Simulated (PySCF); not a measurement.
Predicted microwave data (PySCF 2.14.0, PBE0-D3(BJ)/def2-SVP geometry optimisation, gas phase) for one isomer of C5H9Cl:

| Property | Result |
| --- | --- |
| Rotational constants | A = 4743, B = 2239, C = 2004 MHz |
| Dipole components | \|μa\| = 1.70 D, \|μb\| = 0.12 D, \|μc\| = 1.05 D |
| Inertial defect | -80.09 u·Å² |
| κ | -0.83 |

Problem. Which structure is it? (One computed conformer of each.)
A. `[CH2:1]=[CH:2][C@@H:3]([CH3:4])[CH2:5][Cl:6]` with C1–C2–C3–C4 121°, C2–C3–C5–Cl6 175° (4-chloro-3-methyl-1-butene)
B. `[CH3:1][CH:2]([CH3:3])/[CH:4]=[CH:5]/[Cl:6]` with C1–C2–C4–C5 118°
C. `[Cl:1][CH:2]1[CH2:3][CH2:4][CH2:5][CH2:6]1` with Cl1–C2–C3–C4 -91°, C2–C3–C4–C5 -2°, C3–C4–C5–C6 -22°, C4–C5–C6–C2 39°
D. `[CH3:1][CH2:2]/[CH:3]=[C:4](/[CH3:5])[Cl:6]` with C1–C2–C3–C4 -124° (2-chloro-2-pentene)

Solution. C. It is ClC1CCCC1, an asymmetric top, point group C1. The candidates at the same level (rigid rotor, commonest isotopes):

```tsv
SMILES	A (MHz)	B (MHz)	C (MHz)	μa (D)	μb (D)	μc (D)	Δ (u·Å²)	point group	rotor
ClC1CCCC1	4743	2239	2004	1.70	0.12	1.05	-80.09	C1	asymmetric top
C=C[C@@H](C)CCl	5795	1411	1230	1.63	0.13	0.55	-34.62	C1	near-prolate asymmetric top
CC(C)/C=C/Cl	7213	1120	1031	1.78	0.00	0.43	-31.25	Cs	near-prolate asymmetric top
CC/C=C(/C)Cl	4416	1668	1297	0.54	1.35	0.07	-27.69	C1	asymmetric top
```

`CC/C=C(/C)Cl` has C 35 % too low; `CC(C)/C=C/Cl` has A 52 % too high; `C=C[C@@H](C)CCl` has C 39 % too low. No structure here is proved a minimum.

Run times: 4 timed runs behind this (PBE0-D3(BJ)/def2-SVP geometry optimisation; inputs of 15 atoms) needed 24 to 56 s of wall time each, on one thread of Arm Neoverse V1 or Arm Neoverse V2 (where recorded). Some hosts were shared, so the times are rough.
